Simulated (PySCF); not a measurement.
**C2H3NO (Nitrosoethylene): levels of theory compared**

We compute a comparison of 4 runs (B2PLYP/def2-SVPD, M06-2X/def2-SVPD, wB97X/def2-SVPD, CCSD(T)/def2-SVPD) of C2H3NO (Nitrosoethylene). Input form: a Python script.

Program for the calculation: PySCF 2.14.0.

**1. The system as given**

The species is C2H3NO (7 atoms), meant as a singlet with charge 0. As SMILES, `C=CN=O`. The coordinates come from a GFN2-xTB relaxation. This is one conformer, not always the lowest.

Bond lengths: C1–C2 1.333 Å, C2–N3 1.394 Å, N3–O4 1.223 Å, C1–H5 1.076 Å, C1–H6 1.077 Å, C2–H7 1.089 Å. Angles: C1–C2–N3 117.8°, C2–N3–O4 116.8°, C1–C2–H7 123.3°, N3–C2–H7 119.0°, C2–C1–H5 122.2°, C2–C1–H6 120.0°, H5–C1–H6 117.8°.

**2. A single-point energy at B2PLYP/def2-SVPD (run 1)**

The input, calc.py:

```python
from pyscf import gto, dft, mp

mol = gto.M(
    atom=[
    ('C', (0.081500, 0.995430, -0.388800)),
    ('C', (-0.094490, -0.113520, 0.329820)),
    ('N', (0.130530, -1.337440, -0.299060)),
    ('O', (-0.034450, -2.342590, 0.377050)),
    ('H', (-0.070210, 1.977120, 0.025920)),
    ('H', (0.388770, 0.927080, -1.419090)),
    ('H', (-0.401660, -0.106080, 1.374160)),
],
    verbose=3,
    max_memory=1860,
    basis='def2-svpd',
)

mf = dft.RKS(mol)
mf.xc = '0.53*HF + 0.47*B88, 0.73*LYP'
mf.grids.level = 5
mf.conv_tol = 1e-10
mf.kernel()
if not mf.converged:
    mf = mf.newton().run(mf.mo_coeff, mf.mo_occ)

pt = mp.MP2(mf, frozen=4).run()
etot = mf.e_tot + 0.27 * pt.e_corr
print('PT2 part  %.8f' % (0.27 * pt.e_corr))
print('E(%s) = %.9f' % ('B2PLYP', etot))
```

Run with:

```sh
OMP_NUM_THREADS=1 python calc.py
```

What it wrote:

```text
converged SCF energy = -207.327028191075
E(RMP2) = -208.115429610307  E_corr = -0.788401419232386
E(SCS-RMP2) = -208.097460432215  E_corr = -0.770432241140416
PT2 part  -0.21286838
E(B2PLYP) = -207.539896574
```

Wall time 23 s (1 thread of Arm Neoverse V1, shared host); peak memory 0.55 GiB.

**3. The energy at M06-2X/def2-SVPD (run 2)**

The input, job.py:

```python
from pyscf import gto, dft

system = gto.M(
    atom=[
    ('C', (0.081500, 0.995430, -0.388800)),
    ('C', (-0.094490, -0.113520, 0.329820)),
    ('N', (0.130530, -1.337440, -0.299060)),
    ('O', (-0.034450, -2.342590, 0.377050)),
    ('H', (-0.070210, 1.977120, 0.025920)),
    ('H', (0.388770, 0.927080, -1.419090)),
    ('H', (-0.401660, -0.106080, 1.374160)),
],
    max_memory=1860,
    basis='def2-svpd',
    verbose=4,
)

mf = dft.RKS(system, xc='m06-2x')
mf.conv_tol = 1e-10
mf.grids.level = 5
mf.kernel()
if not mf.converged:
    mf = mf.newton().run(mf.mo_coeff, mf.mo_occ)

e_tot = mf.e_tot
print(f'total energy: {e_tot:.8f} hartree')
```

Run with:

```sh
OMP_NUM_THREADS=1 python job.py
```

What it wrote:

```text
PySCF version 2.14.0

[... 78 lines left out ...]
converged SCF energy = -207.637984335663
total energy: -207.63798434 hartree
```

Wall time 47 s (1 thread of Arm Neoverse V1, shared host); peak memory 0.6 GiB.

Run 3 isn't shown in full; the table further down has it.

**4. The energy at CCSD(T)/def2-SVPD (run 4)**

The input, geometry.xyz:

```xyz
7
C2H3NO
C      0.081500     0.995430    -0.388800
C     -0.094490    -0.113520     0.329820
N      0.130530    -1.337440    -0.299060
O     -0.034450    -2.342590     0.377050
H     -0.070210     1.977120     0.025920
H      0.388770     0.927080    -1.419090
H     -0.401660    -0.106080     1.374160
```

The input, input.py:

```python
# Nitrosoethylene
from pyscf import gto, cc

mol = gto.M(
    atom='geometry.xyz',
    max_memory=1860,
    verbose=4,
    basis='def2-svpd',
)

mf = mol.RHF()
mf.conv_tol = 1e-10
mf.kernel()
if not mf.converged:
    mf = mf.newton().run(mf.mo_coeff, mf.mo_occ)

mycc = cc.CCSD(mf, frozen=4)
mycc.kernel()
e_t = mycc.ccsd_t()
e_final = mycc.e_tot + e_t
print(f'total energy: {e_final:.8f} hartree')
```

Run with:

```sh
OMP_NUM_THREADS=1 python input.py
```

What it wrote:

```text
PySCF version 2.14.0

[... 67 lines left out ...]
converged SCF energy = -206.523672731441
[... 12 lines left out ...]
Init t2, MP2 energy = -207.155294149077  E_corr(MP2) -0.631621417635764
[... 14 lines left out ...]
CCSD converged
[... 2 lines left out ...]
total energy: -207.20898196 hartree
```

Wall time 80 s (1 thread of Arm Neoverse V1, shared host); peak memory 0.8 GiB.

**5. The series**

```tsv
run	level	frozen core orbitals	integration grid	energy (Eh)	dipole moment (D) of the reference	HOMO energy (eV)	LUMO energy (eV)	wall time
1	B2PLYP/def2-SVPD	4	5	-207.539897	3.64	-8.46	-1.49	23 s
2	M06-2X/def2-SVPD	–	5	-207.637984	3.50	-8.43	-1.99	47 s
3	wB97X/def2-SVPD	–	5	-207.676223	3.53	-9.33	-0.85	31 s
4	CCSD(T)/def2-SVPD	4	–	-207.208982	3.71	-11.22	1.19	80 s
```

**6. Outcome**

| quantity | value |
| --- | --- |
| run 4: total energy | -207.20898 Eh |
| run 4: dipole moment (Hartree–Fock density) | 3.71 D |
| run 4: HOMO energy (Hartree–Fock orbitals) | -11.22 eV |
| run 4: LUMO energy (Hartree–Fock orbitals) | 1.19 eV |
| run 4: HOMO–LUMO gap (Hartree–Fock orbitals) | 12.41 eV |
| run 4: correlation energy (4 core orbitals frozen) | -685.3 mEh |
| run 4: (T) correction | -28.26 mEh |
| run 4: T1 diagnostic | 0.017 |

**Reading.** Over runs 1, 2, 3 the dipole moment (its size) runs from 3.50 D (M06-2X/def2-SVPD) to 3.64 D (B2PLYP/def2-SVPD). A double hybrid's value is that of its SCF part. Over runs 1, 2, 3 the HOMO–LUMO gap runs from 6.45 eV (M06-2X/def2-SVPD) to 8.48 eV (wB97X/def2-SVPD). Totals of different functionals can't be ranked against each other. All runs together took 3 min, the longest 80 s.
